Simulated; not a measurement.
Harmonic frequencies (cm⁻¹) at PBE0-D4/def2-TZVP from the program: 205, 392, 476, 492, 752, 872, 873, 960, 1021, 1066, 1296, 1395, 1426, 1462, 1476, 1763, 3054, 3115, 3163, 3192, 3288.

Question: Which molecule is it?
A. `C=CC(F)F`
B. `C=C(C)F`
C. `FC1CC1`
D. `C=CCF`

Answer: B.

Wall-clock times of runs on species here: PBE0-D4/def2-TZVP vibrational analysis (4 runs), 53 s to 1.7 min each. They ran on 2 to 4 threads of AMD EPYC 7R13 or Arm Neoverse V1 (where recorded). Some shared hosts; development build.
